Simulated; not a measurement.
Geometry (Å), basis def2-QZVPP:
```xyz
7

C     -0.69272     0.11839    -0.00471
N      0.69818    -0.11550    -0.01936
H     -1.22205    -0.63878    -0.58426
H     -0.91948     1.14290    -0.30190
H     -1.04052     0.01035     1.04968
H      1.08189    -1.05424    -0.13393
H      1.36925     0.63793     0.13424
```

Output of a run of the program:

```
WARN dft: RAYON_NUM_THREADS=1 ignored (pool sized by the plan → 1); use --threads N
Functional definition: PBE0
integrals: 0.10 GiB planned
668 factors; their error is unknown
mean field: 1.51 GiB planned
mean field evaluation 1: about -2587.4305 eV, gradient 5.0e1 eV
mean field evaluation 2: about -2585.3894 eV, gradient 5.3e1 eV
mean field evaluation 4: about -2597.5700 eV, gradient 3.7e0 eV
mean field evaluation 8: about -2597.6261 eV, gradient 3.4e-2 eV
mean field evaluation 16: about -2597.6259 eV, gradient 3.2e-5 eV
mean field -2597.62586123 eV, -95.4609896663 hartree, gradient 3.2e-5 eV, S^2 0.755416; 0 other end points of the search recorded, 0 dependent functions left out
reference -2597.62588611 eV, -95.4609905803 hartree; 9, 8 occupied and 255, 256 virtual orbitals, 668 factors
Total energy: -2597.62588611 eV, -95.4609905803 hartree
```

**Question.** Write an input that produces this run.

**Answer.** This is not unique; one that fits is 
```yaml
crystal:
  periodic: [false, false, false]
  atoms:
    - {symbol: C, position_ang: [-0.69272317, 0.11838624, -0.00471318]}
    - {symbol: N, position_ang: [0.69817852, -0.11549684, -0.01936428]}
    - {symbol: H, position_ang: [-1.22204869, -0.63877871, -0.58426364]}
    - {symbol: H, position_ang: [-0.91948182, 1.14289724, -0.30190122]}
    - {symbol: H, position_ang: [-1.04052385, 0.01034810, 1.04968316]}
    - {symbol: H, position_ang: [1.08188890, -1.05423543, -0.13393290]}
    - {symbol: H, position_ang: [1.36925485, 0.63792927, 0.13424367]}
basis:
  gaussian:
    orbitals: def2-QZVPP.json
hamiltonian:
  xc: {name: PBE0}
total_charge: 1
magnetization: {spin_polarized: true, initial_magnetization: 1}
``` A basis named .json is the Basis Set Exchange file of that set.

Keys are those of the program.
